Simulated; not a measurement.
## C3H9NO, SMILES CCNCO: a ranking of conformers, step by step

With the DFT code, driven from Python.

Notebook, run cell by cell (the value of a cell's last expression is shown):

**Cell 1**
```python
import dft as az
from rdkit import Chem
from rdkit.Chem import AllChem
```

**Cell 2**
```python
rd = Chem.AddHs(Chem.MolFromSmiles("CCNCO"))
ids = list(AllChem.EmbedMultipleConfs(rd, numConfs=20, randomSeed=992, pruneRmsThresh=0.4))
field = [energy for _, energy in AllChem.MMFFOptimizeMoleculeConfs(rd)]
distinct = {round(e, 2): i for i, e in zip(ids, field)}
chosen = sorted(distinct.items())[:5]
found = []
for force_field, index in chosen:
    c3h9no = az.Crystal.molecule()
    for atom, xyz in zip(rd.GetAtoms(), rd.GetConformer(index).GetPositions()):
        c3h9no = c3h9no.atom(atom.GetSymbol(), xyz.round(5).tolist())
    base = c3h9no.calculation()
    base = base.basis(gaussian="6-31G*")
    base = base.functional("HF")
    found.append(base.run(threads=1).report["free_energy_ev"])
print("conformer   MMFF (kcal/mol)   this level (kcal/mol)")
for (force_field, index), e in zip(chosen, found):
    print(f"{index:9d} {force_field - chosen[0][0]:17.2f} {23.060548 * (e - min(found)):17.3f}")
```
Output:
```text
conformer   MMFF (kcal/mol)   this level (kcal/mol)
        1              0.00             0.000
        3              0.99             0.270
        2              3.02             1.721
        5              5.71             1.518
        6              6.49             3.821
```

The conformers keep their force-field geometries. Wall time of the script: 6.6 s on 1 thread of Arm Neoverse V1 (shared host), peak memory 0.28 GiB.
